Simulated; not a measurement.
# BClH2: molecular dynamics

Aim: follow the molecule's vibrations and see whether its bonds hold. The start is relaxed first. Runs: 250 steps of 0.5 fs under a Langevin thermostat at 300 K; 250 steps of 1 fs under a Nosé-Hoover thermostat at 1000 K. SMILES of the start: BCl.

Method: RKS PBE0/def2-SVP.

### Step 1. The system as given

Bond lengths: B1–Cl2 1.860 Å, B1–H3 1.190 Å, B1–H4 1.190 Å. Angles: Cl2–B1–H3 120.0°, Cl2–B1–H4 120.0°, H3–B1–H4 120.0°.

As a file:

```xyz
4

B     0.0000    0.0000    0.0000
Cl    0.0000    0.0000    1.8600
H     1.0305    0.0000   -0.5950
H    -1.0305    0.0000   -0.5950
```

### Step 2. Preparing the start

Input file input.yaml:

```yaml
crystal:
  periodic: [false, false, false]
  atoms:
    - { symbol: B, position_ang: [0.0, 0.0, 0.0] }
    - { symbol: Cl, position_ang: [0.0, 0.0, 1.86] }
    - { symbol: H, position_ang: [1.0305, 0.0, -0.595] }
    - { symbol: H, position_ang: [-1.0305, 0.0, -0.595] }
basis:
  gaussian: { orbitals: def2-SVP }
hamiltonian:
  xc: pbe0
relax:
  f_tol: 0.02
  max_steps: 40
```

Started as:

```console
$ dft run input.yaml --threads 1 --pin off --max-ram 2048MiB --backend cpu --events-out ev --progress --plain --runs-dir out
```

What it wrote, cut to the lines that bear on the results:

```text
Warning: RAYON_NUM_THREADS=1 ignored (pool sized by the plan → 1); use --threads N
[...]
Functional definition: PBE0
[...]
443 factors; integrals over basis functions are off by at most 3.8e-4 eV
[...]
mean field -13222.07515886 eV, -485.9022998436 hartree, gradient 1.2e-5 eV, S^2 0.000000; 0 other end points of the search recorded, 0 dependent functions left out
[...]
reference -13222.07517641 eV, -485.9023004886 hartree; 12, 12 occupied and 30, 30 virtual orbitals, 443 factors
relax step   1: F+E_penalty+E_count = -13222.07515886 eV  Δ(F+E_penalty+E_count) = +0.000e0 eV  max|allowed force component| = 2.373e0 eV/Å  Δτ_max = 0.0000 Å  (23 SCF iters, accepted)
[...]
relax step   5: F+E_penalty+E_count = -13222.25170403 eV  Δ(F+E_penalty+E_count) = -6.915e-5 eV  max|allowed force component| = 2.690e-2 eV/Å  Δτ_max = 0.0026 Å  (20 SCF iters, accepted)
[...]
relax step   6: F+E_penalty+E_count = -13222.25171601 eV  Δ(F+E_penalty+E_count) = -1.198e-5 eV  max|allowed force component| = 5.244e-4 eV/Å  Δτ_max = 0.0006 Å  (17 SCF iters, accepted)
443 factors; integrals over basis functions are off by at most 4.0e-4 eV
[...]
mean field -13222.25171601 eV, -485.9087881992 hartree, gradient 3.1e-5 eV, S^2 0.000000; 1 other end points of the search recorded, 0 dependent functions left out
[...]
reference -13222.25173375 eV, -485.9087888513 hartree; 12, 12 occupied and 30, 30 virtual orbitals, 443 factors
Total energy: -13222.25173375 eV, -485.9087888513 hartree
Atom 0 at     0.000000    -0.000000     0.017116 Å, force     0.000000    -0.000000     0.000260 eV/Å
Atom 1 at    -0.000000     0.000000     1.755348 Å, force    -0.000000     0.000000     0.000056 eV/Å
Atom 2 at     1.060435     0.000000    -0.551232 Å, force     0.000524     0.000000    -0.000158 eV/Å
Atom 3 at    -1.060435     0.000000    -0.551232 Å, force    -0.000524     0.000000    -0.000158 eV/Å
Dipole moment:     0.000000     0.000000    -0.084637 e Å
```

Wall time 4.8 s (1 thread of Arm Neoverse V1, shared host); peak memory 0.096 GiB.

Step by step:

```tsv
step	energy from step 1 (eV)	largest force component (eV/Å)
1	0.0000	2.3734
2	-0.1435	1.2096
3	-0.1754	0.1009
4	-0.1765	0.0410
5	-0.1765	0.0269
6	-0.1766	0.0005
```

Step 1 is the start.

After: Bond lengths: B1–Cl2 1.738 Å, B1–H3 1.203 Å, B1–H4 1.203 Å. Angles: Cl2–B1–H3 118.2°, Cl2–B1–H4 118.2°, H3–B1–H4 123.6°.

### Step 3. Run 1

250 steps of 0.5 fs under a Langevin thermostat at 300 K, from the relaxed start.

Input file input.yaml:

```yaml
crystal:
  periodic: [false, false, false]
  atoms:
    - { symbol: B, position_ang: [0.0, 0.0, 0.017116] }
    - { symbol: Cl, position_ang: [0.0, 0.0, 1.755348] }
    - { symbol: H, position_ang: [1.060435, 0.0, -0.551232] }
    - { symbol: H, position_ang: [-1.060435, 0.0, -0.551232] }
basis:
  gaussian: { orbitals: def2-SVP }
hamiltonian:
  xc: pbe0
md:
  timestep: 0.5
  n_steps: 250
  ensemble: nvt_langevin
  temperature: 300.0
  initial_velocities: maxwell_boltzmann
  seed: 385446
  friction: 0.005
```

Started as:

```console
$ dft run input.yaml --threads 1 --pin off --max-ram 2048MiB --backend cpu --events-out ev --progress --plain --runs-dir out
```

What it wrote, cut to the lines that bear on the results:

```text
Warning: RAYON_NUM_THREADS=1 ignored (pool sized by the plan → 1); use --threads N
[...]
[... 1 set-up line as earlier in the session ...]
[...]
442 factors; integrals over basis functions are off by at most 4.0e-4 eV
[...]
mean field -13222.25171583 eV, -485.9087881926 hartree, gradient 1.3e-5 eV, S^2 0.000000; 0 other end points of the search recorded, 0 dependent functions left out
[...]
reference -13222.25173357 eV, -485.9087888448 hartree; 12, 12 occupied and 30, 30 virtual orbitals, 442 factors
md step     0: t =     0.00 fs  T =   225.0 K  F+E_penalty+E_count = -13222.25171583 eV  E_kin = 0.116334 eV  (23 SCF iters)
[...]
md step    30: t =    15.00 fs  T =   154.3 K  F+E_penalty+E_count = -13222.20345749 eV  E_kin = 0.079802 eV  (19 SCF iters)
[...]
md step    60: t =    30.00 fs  T =   164.8 K  F+E_penalty+E_count = -13222.20217663 eV  E_kin = 0.085214 eV  (23 SCF iters)
[...]
md step    90: t =    45.00 fs  T =   124.5 K  F+E_penalty+E_count = -13222.19997412 eV  E_kin = 0.064366 eV  (20 SCF iters)
[...]
md step   120: t =    60.00 fs  T =   181.9 K  F+E_penalty+E_count = -13222.23148248 eV  E_kin = 0.094042 eV  (19 SCF iters)
md step   121: t =    60.50 fs  T =   185.5 K  F+E_penalty+E_count = -13222.23592833 eV  E_kin = 0.095918 eV  (19 SCF iters)
md step   122: t =    61.00 fs  T =   189.5 K  F+E_penalty+E_count = -13222.23780879 eV  E_kin = 0.097960 eV  (20 SCF iters)
```

### Step 4. The log goes on: dynamics from the start

The log, continued, cut to the lines that bear on the results:

```text
md step   123: t =    61.50 fs  T =   197.6 K  F+E_penalty+E_count = -13222.23677741 eV  E_kin = 0.102169 eV  (20 SCF iters)
[...]
md step   155: t =    77.50 fs  T =   230.2 K  F+E_penalty+E_count = -13222.20171865 eV  E_kin = 0.119010 eV  (20 SCF iters)
[...]
md step   187: t =    93.50 fs  T =   253.2 K  F+E_penalty+E_count = -13222.21319780 eV  E_kin = 0.130938 eV  (19 SCF iters)
[...]
md step   219: t =   109.50 fs  T =   210.5 K  F+E_penalty+E_count = -13222.23366667 eV  E_kin = 0.108852 eV  (19 SCF iters)
[...]
md step   249: t =   124.50 fs  T =   205.3 K  F+E_penalty+E_count = -13222.22711032 eV  E_kin = 0.106145 eV  (22 SCF iters)
[...]
md step   250: t =   125.00 fs  T =   187.2 K  F+E_penalty+E_count = -13222.22098536 eV  E_kin = 0.096774 eV  (22 SCF iters)
Total energy: -13222.22100319 eV, -485.9076595240 hartree
Atom 0 at     0.732594     0.256801     0.161282 Å, force     0.088396    -1.012623    -0.053015 eV/Å
Atom 1 at    -0.099830     0.063294     1.672959 Å, force    -0.044060    -0.160832     0.100472 eV/Å
Atom 2 at     1.129638    -0.753597    -0.433756 Å, force    -0.239057     0.688230     0.353416 eV/Å
Atom 3 at     0.857604     1.374946    -0.193432 Å, force     0.194721     0.485225    -0.400872 eV/Å
Dipole moment:     0.041456     0.016570    -0.075696 e Å
```

Run time: 2.6 min. Hardware: 1 thread of Arm Neoverse V1, shared host; peak memory 0.08 GiB.

### Step 5. What the atoms did

One step in 13; energies are changes from step 0:

```tsv
time (fs)	T (K)	potential energy change (meV/atom)
0.0	225	0.0
6.5	173	11.9
13.0	206	7.8
19.5	172	12.2
26.0	182	10.2
32.5	68	23.0
39.0	174	7.3
45.5	114	13.5
52.0	115	15.5
58.5	142	8.9
65.0	173	10.5
71.5	193	15.5
78.0	238	10.6
84.5	324	1.3
91.0	307	6.4
97.5	231	5.4
104.0	231	1.5
110.5	193	4.8
117.0	150	4.7
123.5	235	2.7
125.0	187	7.7
```

time (fs), T (K) and a bar:
```
      0.0        225 ###################
      5.5        178 #############
     11.0        185 ##############
     16.5        200 ################
     21.5        143 #########
     27.0        144 #########
     32.5         68 
     38.0        174 #############
     43.5        173 #############
     49.0        156 ###########
     54.5        152 ##########
     60.0        182 ##############
     65.0        173 #############
     70.5        172 ############
     76.0        200 ################
     81.5        286 ##########################
     87.0        319 ##############################
     92.5        251 ######################
     98.0        253 ######################
    103.5        244 #####################
    108.5        192 ###############
    114.0        132 ########
    119.5        168 ############
    125.0        187 ##############
```

### Step 6. Frames from the trajectory

Extended XYZ, with forces in eV/Å:

```xyz
4
time_fs=15.5 T=154 dE=0.0431
B     0.095   -0.015    0.022    1.328   -0.007    0.147
Cl   -0.034    0.008    1.735    0.032   -0.019    0.626
H     1.210   -0.082   -0.465   -0.372   -0.010    0.059
H    -0.901    0.056   -0.562   -0.989    0.037   -0.831
4
time_fs=31.0 T=129 dE=0.0663
B     0.161   -0.001   -0.024   -0.649   -0.002    0.190
Cl   -0.066   -0.002    1.738    0.037    0.051   -1.068
H     1.232   -0.228   -0.485    0.513   -0.066    0.154
H    -0.750    0.191   -0.826    0.099    0.017    0.723
4
time_fs=47.0 T=114 dE=0.0508
B     0.209    0.027    0.026   -0.643    0.172   -0.531
Cl   -0.093   -0.002    1.712   -0.086   -0.010    0.853
H     1.290   -0.369   -0.316   -0.045    0.086   -0.344
H    -0.744    0.431   -0.644    0.774   -0.248    0.022
4
time_fs=62.5 T=181 dE=0.0258
B     0.287    0.072    0.028    0.772   -0.294   -0.031
Cl   -0.100    0.018    1.725    0.087   -0.046   -0.193
H     1.326   -0.411   -0.407   -0.350    0.070    0.435
H    -0.451    0.608   -0.724   -0.509    0.271   -0.211
4
time_fs=78.0 T=238 dE=0.0423
B     0.390    0.158    0.002    0.411   -0.689    1.451
Cl   -0.086    0.021    1.719    0.198    0.111   -0.966
H     1.350   -0.516   -0.321   -0.325    0.250   -0.079
H    -0.234    0.890   -0.679   -0.284    0.327   -0.406
4
time_fs=94.0 T=258 dE=0.0403
B     0.515    0.207    0.108   -0.180    1.073   -1.189
Cl   -0.081    0.023    1.685   -0.343   -0.225    1.093
H     1.241   -0.613   -0.354    0.239   -0.268   -0.126
H     0.146    1.214   -0.503    0.284   -0.581    0.222
4
time_fs=109.5 T=211 dE=0.0180
B     0.637    0.253    0.103   -0.055    0.264    0.263
Cl   -0.095    0.038    1.692    0.196    0.177   -0.564
H     1.179   -0.701   -0.385   -0.009   -0.100   -0.035
H     0.620    1.341   -0.453   -0.132   -0.341    0.336
4
time_fs=125.0 T=187 dE=0.0307
B     0.733    0.257    0.161    0.088   -1.013   -0.053
Cl   -0.100    0.063    1.673   -0.044   -0.161    0.101
H     1.130   -0.754   -0.434   -0.239    0.688    0.353
H     0.858    1.375   -0.193    0.195    0.485   -0.401
```

On run 1: No bond forms or breaks.

### Step 7. Run 2

250 steps of 1 fs under a Nosé-Hoover thermostat at 1000 K, from the relaxed start.

input.yaml: that of step 3 with these lines changed.

```diff
@@ -12,8 +12,7 @@
 md:
-  timestep: 0.5
+  timestep: 1.0
   n_steps: 250
-  ensemble: nvt_langevin
-  temperature: 300.0
+  ensemble: nvt_nose_hoover
+  temperature: 1000.0
   initial_velocities: maxwell_boltzmann
-  seed: 385446
-  friction: 0.005
+  seed: 307844
```

Started as:

```console
$ dft run input.yaml --threads 1 --pin off --max-ram 2048MiB --backend cpu --events-out ev --progress --plain --runs-dir out
```

What it wrote, cut to the lines that bear on the results:

```text
Warning: RAYON_NUM_THREADS=1 ignored (pool sized by the plan → 1); use --threads N
[...]
[... 1 set-up line as earlier in the session ...]
[...]
442 factors; integrals over basis functions are off by at most 4.0e-4 eV
[...]
mean field -13222.25171583 eV, -485.9087881926 hartree, gradient 1.3e-5 eV, S^2 0.000000; 0 other end points of the search recorded, 0 dependent functions left out
[...]
reference -13222.25173357 eV, -485.9087888448 hartree; 12, 12 occupied and 30, 30 virtual orbitals, 442 factors
md step     0: t =     0.00 fs  T =  1000.0 K  F+E_penalty+E_count = -13222.25171583 eV  E_kin = 0.258520 eV  conserved = -13221.99319583 eV  (23 SCF iters)
[...]
md step    18: t =    18.00 fs  T =   644.7 K  F+E_penalty+E_count = -13222.15579084 eV  E_kin = 0.166656 eV  conserved = -13221.99141867 eV  (22 SCF iters)
[...]
md step    36: t =    36.00 fs  T =   535.0 K  F+E_penalty+E_count = -13222.12194625 eV  E_kin = 0.138314 eV  conserved = -13221.99159707 eV  (24 SCF iters)
[...]
md step    54: t =    54.00 fs  T =   877.4 K  F+E_penalty+E_count = -13222.19947698 eV  E_kin = 0.226815 eV  conserved = -13221.99271366 eV  (24 SCF iters)
[...]
md step    72: t =    72.00 fs  T =   432.4 K  F+E_penalty+E_count = -13222.06372480 eV  E_kin = 0.111781 eV  conserved = -13221.99031084 eV  (23 SCF iters)
md step    73: t =    73.00 fs  T =   412.2 K  F+E_penalty+E_count = -13222.05829973 eV  E_kin = 0.106557 eV  conserved = -13221.99099601 eV  (23 SCF iters)
md step    74: t =    74.00 fs  T =   387.6 K  F+E_penalty+E_count = -13222.05139673 eV  E_kin = 0.100196 eV  conserved = -13221.99131100 eV  (23 SCF iters)
```

### Step 8. The log goes on: dynamics from the start

Output, continued, cut to the lines that bear on the results:

```text
md step    75: t =    75.00 fs  T =   346.9 K  F+E_penalty+E_count = -13222.03932953 eV  E_kin = 0.089684 eV  conserved = -13221.99055863 eV  (23 SCF iters)
[...]
md step    99: t =    99.00 fs  T =   981.5 K  F+E_penalty+E_count = -13222.16408790 eV  E_kin = 0.253733 eV  conserved = -13221.99161651 eV  (24 SCF iters)
[...]
md step   123: t =   123.00 fs  T =   676.2 K  F+E_penalty+E_count = -13222.02278380 eV  E_kin = 0.174801 eV  conserved = -13221.98838290 eV  (24 SCF iters)
[...]
md step   147: t =   147.00 fs  T =   474.9 K  F+E_penalty+E_count = -13221.89587564 eV  E_kin = 0.122768 eV  conserved = -13221.98777739 eV  (23 SCF iters)
[...]
md step   169: t =   169.00 fs  T =  1254.9 K  F+E_penalty+E_count = -13222.00839589 eV  E_kin = 0.324412 eV  conserved = -13221.98911463 eV  (24 SCF iters)
md step   170: t =   170.00 fs  T =  1023.9 K  F+E_penalty+E_count = -13221.94405747 eV  E_kin = 0.264704 eV  conserved = -13221.98830816 eV  (24 SCF iters)
```

### Step 9. More of the same log: dynamics from the start

The log, continued, cut to the lines that bear on the results:

```text
md step   171: t =   171.00 fs  T =   769.8 K  F+E_penalty+E_count = -13221.87379113 eV  E_kin = 0.199004 eV  conserved = -13221.98671961 eV  (23 SCF iters)
[...]
md step   191: t =   191.00 fs  T =  1164.4 K  F+E_penalty+E_count = -13221.91459166 eV  E_kin = 0.301014 eV  conserved = -13221.98651218 eV  (23 SCF iters)
[...]
md step   211: t =   211.00 fs  T =   787.8 K  F+E_penalty+E_count = -13221.76328235 eV  E_kin = 0.203656 eV  conserved = -13221.98400348 eV  (22 SCF iters)
[...]
md step   231: t =   231.00 fs  T =  1537.1 K  F+E_penalty+E_count = -13221.93787638 eV  E_kin = 0.397362 eV  conserved = -13221.99124983 eV  (24 SCF iters)
[...]
md step   249: t =   249.00 fs  T =  1346.6 K  F+E_penalty+E_count = -13221.86951943 eV  E_kin = 0.348131 eV  conserved = -13221.98444553 eV  (24 SCF iters)
[...]
md step   250: t =   250.00 fs  T =  1553.7 K  F+E_penalty+E_count = -13221.92361619 eV  E_kin = 0.401670 eV  conserved = -13221.98537957 eV  (21 SCF iters)
Total energy: -13221.92363489 eV, -485.8967314404 hartree
Atom 0 at    -0.004784     0.010696     0.076560 Å, force     0.164735     0.700670    -3.558767 eV/Å
Atom 1 at     0.002470    -0.008242     1.734603 Å, force     0.204513    -0.145105     2.439075 eV/Å
Atom 2 at     1.139781     0.181501    -0.564452 Å, force    -1.947699    -0.437440     0.887997 eV/Å
Atom 3 at    -1.175327    -0.006354    -0.445937 Å, force     1.578452    -0.118124     0.231695 eV/Å
Dipole moment:    -0.001220    -0.016723     0.018899 e Å
```

It took 2.7 min on 1 thread of Arm Neoverse V1, shared host; peak memory 0.082 GiB.

### Step 10. The trajectory

The trajectory, every 18 steps (energies from step 0):

```tsv
time (fs)	T (K)	potential energy change (meV/atom)	conserved energy change (meV/atom)
0.0	1000	0.0	0.00
18.0	645	24.0	0.44
36.0	535	32.4	0.40
54.0	877	13.1	0.12
72.0	432	47.0	0.72
90.0	185	69.6	1.13
108.0	500	57.8	0.76
126.0	831	48.5	0.32
144.0	313	98.2	1.31
162.0	791	82.9	1.56
180.0	1708	40.6	0.99
198.0	1099	94.7	2.03
216.0	1627	69.7	2.07
234.0	1877	58.3	1.22
250.0	1554	82.0	1.95
```

time (fs), T (K) and a bar:
```
      0.0       1000 #############
     11.0        435 ##
     22.0        346 
     33.0        321 
     43.0        636 ######
     54.0        877 ###########
     65.0        575 #####
     76.0        334 
     87.0        498 ###
     98.0        920 ############
    109.0        482 ###
    120.0        905 ###########
    130.0        427 ##
    141.0        861 ##########
    152.0       1577 ########################
    163.0       1076 ###############
    174.0        653 ######
    185.0        686 #######
    196.0       1561 ########################
    207.0       1635 #########################
    217.0       1880 ##############################
    228.0        550 ####
    239.0       1839 #############################
    250.0       1554 ########################
```

Maxima of the velocity power spectrum (cm⁻¹, relative height; resolution about 270 cm⁻¹): 900 (78), 1200 (100), 2640 (27).

### Step 11. Frames from the trajectory

Positions (Å) and forces (eV/Å):

```xyz
4
time_fs=31.0 T=443 dE=0.1523
B    -0.009    0.017   -0.046   -0.480   -0.487    1.839
Cl    0.003   -0.003    1.772   -0.256    0.127   -1.351
H     1.119   -0.048   -0.441   -0.137    0.164   -0.630
H    -1.119   -0.034   -0.588    0.873    0.196    0.141
4
time_fs=62.0 T=366 dE=0.1933
B    -0.013    0.036   -0.035    0.978   -0.882    2.283
Cl    0.003   -0.007    1.766   -0.247    0.251   -0.888
H     1.131   -0.106   -0.400   -0.407    0.346   -0.734
H    -1.088   -0.039   -0.510   -0.324    0.285   -0.661
4
time_fs=94.0 T=775 dE=0.1275
B     0.006    0.040    0.033   -1.197   -1.083   -0.417
Cl    0.000   -0.007    1.746    0.061    0.268    0.893
H     1.070   -0.151   -0.474    0.102    0.375   -0.456
H    -1.133   -0.039   -0.469    1.035    0.440   -0.020
4
time_fs=125.0 T=800 dE=0.2003
B     0.014    0.037    0.061    0.183   -1.475   -2.141
Cl   -0.003   -0.004    1.741    0.390    0.288    1.677
H     1.035   -0.217   -0.628   -0.697    0.689    0.761
H    -1.088   -0.055   -0.426    0.124    0.498   -0.297
4
time_fs=156.0 T=1046 dE=0.2497
B     0.008    0.023    0.009   -1.038   -0.971    0.121
Cl    0.000    0.000    1.765    0.142    0.249   -0.808
H     0.905   -0.182   -0.711    1.507    0.245    0.133
H    -0.990   -0.064   -0.657   -0.612    0.477    0.554
4
time_fs=188.0 T=751 dE=0.4359
B    -0.030    0.029   -0.014    1.222   -1.067   -0.572
Cl    0.006   -0.003    1.778   -0.302    0.227   -1.683
H     0.988   -0.105   -0.717    0.065    0.448    1.196
H    -0.895   -0.095   -0.854   -0.985    0.392    1.058
4
time_fs=219.0 T=2265 dE=0.1131
B    -0.034    0.036   -0.009    0.967   -0.585    0.543
Cl    0.008   -0.009    1.767   -0.466    0.146   -0.978
H     1.062    0.015   -0.513   -0.003    0.238   -0.005
H    -0.981   -0.077   -0.735   -0.498    0.201    0.441
4
time_fs=250.0 T=1554 dE=0.3281
B    -0.005    0.011    0.077    0.165    0.701   -3.559
Cl    0.003   -0.008    1.735    0.204   -0.145    2.439
H     1.140    0.181   -0.565   -1.948   -0.437    0.888
H    -1.175   -0.006   -0.446    1.579   -0.118    0.232
```

Reading of run 2. Against a set 1000 K the second half averages 1142 K with a spread of 452 K. The conserved energy strays from its start by at most 3.25 meV/atom, 5.8 % of the mean kinetic energy, which is poor: the step of 1 fs is too long for the fastest motion. The bonding pattern survives the run.

### Step 12. Results

```
                                     quantity                                    value
                      relaxation of the start                  5 moves, 0.177 eV lower
                                run 1: length                      250 steps of 0.5 fs
      run 1: temperature, first and last step                            225 and 187 K
              run 1: temperature, second half            mean 223 K, from 124 to 348 K
         run 1: potential energy, second half   +7 meV/atom from this run's first step
                run 1: bonds formed or broken                                        0
                                run 2: length                        250 steps of 1 fs
      run 2: temperature, first and last step                          1000 and 1554 K
              run 2: temperature, second half          mean 1142 K, from 313 to 2265 K
         run 2: potential energy, second half  +78 meV/atom from this run's first step
run 2: largest change of the conserved energy                            3.25 meV/atom
                run 2: bonds formed or broken                                        0
```

**Reading.** Mean temperatures of the second halves: 223 K, 1142 K. No bond formed or broke in any run. 250 fs on 4 atoms is far too short and small for converged averages. The nuclei move classically, without zero-point motion, which matters most for hydrogen.
